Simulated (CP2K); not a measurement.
# C3H4F2 (SMILES F/C=C\CF) at PBE/DZVP-MOLOPT-SR-GTH (core potential)

What is the energy change on altering one bond length of C3H4F2 at PBE/DZVP-MOLOPT-SR-GTH (core potential)? 

The calculation is run with CP2K 2026.2.

1 further run of the same task is left out (set aside as unsound or not needed).

## (1) The molecule

C3H4F2 has 9 atoms, charge 0, and is taken as a singlet. SMILES: `F/C=C\CF`. The coordinates come from a PBE0-D4/def2-TZVP relaxation. This is one conformer, not always the lowest.

Bond lengths: F1–C2 1.336 Å, C2–C3 1.320 Å, C3–C4 1.485 Å, C4–F5 1.387 Å, C2–H6 1.084 Å, C3–H7 1.084 Å, C4–H8 1.095 Å, C4–H9 1.091 Å. Some angles: F1–C2–C3 122.6°, C2–C3–C4 124.9°, C3–C4–F5 109.9°, F1–C2–H6 112.2°, C3–C2–H6 125.2°, C2–C3–H7 117.2°, C4–C3–H7 117.9°, C3–C4–H8 111.0°, C3–C4–H9 111.5°, F5–C4–H8 107.0°.

## (2) A single-point energy at PBE/DZVP-MOLOPT-SR-GTH (core potential)

molecule.inp reads:

```
&GLOBAL
 PROJECT_NAME molecule
 RUN_TYPE ENERGY
 PRINT_LEVEL MEDIUM
&END GLOBAL
&FORCE_EVAL
 METHOD Quickstep
 &DFT
  BASIS_SET_FILE_NAME BASIS_MOLOPT
  POTENTIAL_FILE_NAME GTH_POTENTIALS
  CHARGE 0
  MULTIPLICITY 1
  &QS
   METHOD GPW
   EPS_DEFAULT 1.0E-10
  &END QS
  ! plane-wave cutoff in Ry
  &MGRID
   CUTOFF 400
   REL_CUTOFF 50
   NGRIDS 4
  &END MGRID
  ! isolated system
  &POISSON
   PERIODIC NONE
   POISSON_SOLVER MULTIPOLE
  &END POISSON
  ! self-consistent field
  &SCF
   SCF_GUESS ATOMIC
   EPS_SCF 1.0E-06
   MAX_SCF 50
   &OT ON
    MINIMIZER DIIS
    PRECONDITIONER FULL_ALL
   &END OT
   &OUTER_SCF
    EPS_SCF 1.0E-06
    MAX_SCF 5
   &END OUTER_SCF
  &END SCF
  &XC
   &XC_FUNCTIONAL PBE
   &END XC_FUNCTIONAL
  &END XC
  &PRINT
   &MOMENTS
    PERIODIC F
    REFERENCE COM
    MAX_MOMENT 1
   &END MOMENTS
   &MO_CUBES
    NLUMO 5
    NHOMO -1
    WRITE_CUBE F
   &END MO_CUBES
   &HIRSHFELD OFF
   &END HIRSHFELD
  &END PRINT
 &END DFT
 ! atoms, cell and kinds
 &SUBSYS
  &CELL
   ABC [angstrom] 10.4 8.9 10.9
   PERIODIC NONE
  &END CELL
  &COORD
   F     -1.771300     0.696200    -0.764200
   C     -0.756800    -0.083800    -1.148800
   C      0.269900    -0.355400    -0.364300
   C      0.439500     0.155200     1.019400
   F      1.656600     0.811400     1.133700
   H     -0.888900    -0.458700    -2.156900
   H      1.042400    -1.001300    -0.765600
   H      0.449800    -0.666700     1.742700
   H     -0.352600     0.856800     1.286900
  &END COORD
  &TOPOLOGY
   &CENTER_COORDINATES
   &END CENTER_COORDINATES
  &END TOPOLOGY
  &KIND F
   BASIS_SET DZVP-MOLOPT-SR-GTH-q7
   POTENTIAL GTH-PBE-q7
  &END KIND
  &KIND C
   BASIS_SET DZVP-MOLOPT-SR-GTH-q4
   POTENTIAL GTH-PBE-q4
  &END KIND
  &KIND H
   BASIS_SET DZVP-MOLOPT-SR-GTH-q1
   POTENTIAL GTH-PBE-q1
  &END KIND
 &END SUBSYS
&END FORCE_EVAL
```

Started as:

```sh
$ OMP_NUM_THREADS=1 cp2k.psmp -i molecule.inp > molecule.out 2>&1
```

Log:

```text
CP2K| version string:                                       CP2K version 2026.2
[...]
 GLOBAL| Method name                                                        CP2K
[...]
 GLOBAL| Run type                                                         ENERGY
[...]
 DFT| Spin restricted Kohn-Sham (RKS) calculation                            RKS
 DFT| Multiplicity                                                             1
[...]
 DFT| Charge                                                                   0
[...]
 FUNCTIONAL| PBE:
 QS| Method:                                                                 GPW
[...]
 QS| Density cutoff [a.u.]:                                                200.0
[...]
 QS| Relative density cutoff [a.u.]:                                        25.0
[...]
                             - Atoms:                                          9
[...]
                             - Spherical basis functions:                     85
[...]
 Number of electrons:                                                         30
[...]
     1 OT DIIS     0.15E+00    1.8     0.18098705       -65.0417683173 -6.50E+01
[...]
    20 OT DIIS     0.15E+00    2.2     0.00000077       -67.8944918979 -6.47E-11
  *** SCF run converged in    20 steps ***
[...]
  Overlap energy of the core charge distribution:               0.00000253968618
  Self energy of the core charge distribution:               -174.27178506049890
  Core Hamiltonian energy:                                     50.85968488468558
  Hartree energy:                                              71.50223910625503
  Exchange-correlation energy:                                -15.98463336805867
  Total energy:                                               -67.89449189793079
[...]
                     Mulliken Population Analysis
 #  Atom  Element  Kind  Atomic population                           Net charge
       1     F        1          7.145786                             -0.145786
       2     C        2          3.892710                              0.107290
       3     C        2          4.041549                             -0.041549
       4     C        2          4.059027                             -0.059027
       5     F        1          7.185467                             -0.185467
       6     H        3          0.933781                              0.066219
       7     H        3          0.928047                              0.071953
       8     H        3          0.906309                              0.093691
       9     H        3          0.907324                              0.092676
 # Total charge                             30.000000                 -0.000000
[...]
  Dipole moment [Debye]
    X= -0.6476325E+00 Y= -0.1541622E+01 Z= -0.6945010E+00  Total=      1.8106234
[...]
 HOMO - LUMO gap [eV] :    5.505667
 ENERGY| Total FORCE_EVAL ( QS ) energy [hartree]            -67.894491897930791
[...]
```

Run time: 45 s. Hardware: 1 thread of Intel Xeon at 2.70GHz, shared host; peak memory 0.81 GiB.

## (3) The distorted shape, same level

mol.inp reads:

```
&GLOBAL
 PROJECT_NAME mol
 RUN_TYPE ENERGY
 PRINT_LEVEL MEDIUM
&END
&FORCE_EVAL
 METHOD QS
 &DFT
  BASIS_SET_FILE_NAME BASIS_MOLOPT
  POTENTIAL_FILE_NAME GTH_POTENTIALS
  &QS
   METHOD GPW
   EPS_DEFAULT 1.0E-10
  &END
  &MGRID
   CUTOFF 400
   REL_CUTOFF 50
   NGRIDS 4
  &END
  &POISSON
   PERIODIC NONE
   POISSON_SOLVER MULTIPOLE
  &END
  &SCF
   SCF_GUESS ATOMIC
   EPS_SCF 1.0E-06
   MAX_SCF 50
   &OT
    MINIMIZER DIIS
    PRECONDITIONER FULL_ALL
   &END
   &OUTER_SCF
    EPS_SCF 1.0E-06
    MAX_SCF 5
   &END
  &END
  &XC
   &XC_FUNCTIONAL PBE
   &END
  &END
  &PRINT
   &MOMENTS
    PERIODIC F
    REFERENCE COM
    MAX_MOMENT 1
   &END
   &MO_CUBES
    NLUMO 5
    NHOMO -1
    WRITE_CUBE F
   &END
   &HIRSHFELD OFF
   &END
  &END
 &END
 &SUBSYS
  &CELL
   ABC 11.2 9.3 10.9
   PERIODIC NONE
  &END
  &COORD
   F     -2.582881     1.320185    -0.456527
   C     -0.756800    -0.083800    -1.148800
   C      0.269900    -0.355400    -0.364300
   C      0.439500     0.155200     1.019400
   F      1.656600     0.811400     1.133700
   H     -0.888900    -0.458700    -2.156900
   H      1.042400    -1.001300    -0.765600
   H      0.449800    -0.666700     1.742700
   H     -0.352600     0.856800     1.286900
  &END
  &TOPOLOGY
   &CENTER_COORDINATES
   &END
  &END
  &KIND F
   BASIS_SET DZVP-MOLOPT-SR-GTH-q7
   POTENTIAL GTH-PBE-q7
  &END
  &KIND C
   BASIS_SET DZVP-MOLOPT-SR-GTH-q4
   POTENTIAL GTH-PBE-q4
  &END
  &KIND H
   BASIS_SET DZVP-MOLOPT-SR-GTH-q1
   POTENTIAL GTH-PBE-q1
  &END
 &END
&END
```

Started as:

```sh
$ OMP_NUM_THREADS=1 cp2k.psmp -i mol.inp > mol.out 2>&1
```

Log, shortened:

```text
CP2K| version string:                                       CP2K version 2026.2
[...]
 GLOBAL| Method name                                                        CP2K
[...]
 GLOBAL| Run type                                                         ENERGY
[...]
 DFT| Spin restricted Kohn-Sham (RKS) calculation                            RKS
 DFT| Multiplicity                                                             1
[...]
 DFT| Charge                                                                   0
[...]
 FUNCTIONAL| PBE:
 QS| Method:                                                                 GPW
[...]
 QS| Density cutoff [a.u.]:                                                200.0
[...]
 QS| Relative density cutoff [a.u.]:                                        25.0
[...]
                             - Atoms:                                          9
[...]
                             - Spherical basis functions:                     85
[...]
 Number of electrons:                                                         30
[...]
     1 OT DIIS     0.15E+00    2.4     0.19578799       -65.1049194605 -6.51E+01
[...]
    50 OT DIIS     0.15E+00    2.7     0.00000092       -67.7494760531 -1.55E-10
  *** SCF run converged in    50 steps ***
[...]
  Overlap energy of the core charge distribution:               0.00000253634093
  Self energy of the core charge distribution:               -174.27178506049890
  Core Hamiltonian energy:                                     50.20687752933146
  Hartree energy:                                              72.08041747248828
  Exchange-correlation energy:                                -15.76498853077809
  Total energy:                                               -67.74947605311633
[...]
                     Mulliken Population Analysis
 #  Atom  Element  Kind  Atomic population                           Net charge
       1     F        1          7.408968                             -0.408968
       2     C        2          3.814680                              0.185320
       3     C        2          3.972747                              0.027253
       4     C        2          4.021240                             -0.021240
[...]
  Dipole moment [Debye]
    X=  0.3050596E+01 Y= -0.3786595E+01 Z= -0.7930090E+00  Total=      4.9267943
[...]
 HOMO - LUMO gap [eV] :    1.320774
 ENERGY| Total FORCE_EVAL ( QS ) energy [hartree]            -67.749476053116325
[...]
```

Wall time 2.3 min (1 thread of Intel Xeon at 2.70GHz, shared host); peak memory 0.93 GiB.

## (4) Results

At PBE/DZVP-MOLOPT-SR-GTH (core potential):

```
                                                         quantity         value
                                        first shape: total energy  -67.89449 Eh
                                       first shape: dipole moment        1.81 D
                                         first shape: HOMO energy      -6.58 eV
                                         first shape: LUMO energy      -1.07 eV
                                       first shape: HOMO–LUMO gap       5.51 eV
                                    distorted shape: total energy  -67.74948 Eh
                                   distorted shape: dipole moment        4.93 D
                                     distorted shape: HOMO energy      -6.99 eV
                                     distorted shape: LUMO energy      -5.67 eV
                                   distorted shape: HOMO–LUMO gap       1.32 eV
energy change with the F1–C2 bond stretched from 1.336 to 2.405 Å      3.946 eV
```

In words: One bond (distorted shape) is far stretched, which a spin-restricted single reference describes badly; a broken-symmetry solution may lie lower. With the F1–C2 bond stretched from 1.336 to 2.405 Å the energy rises by 3.95 eV (381 kJ/mol). The first shape isn't relaxed at this level, so the change isn't measured from a minimum. A restricted reference can't describe the breaking bond well at this length.
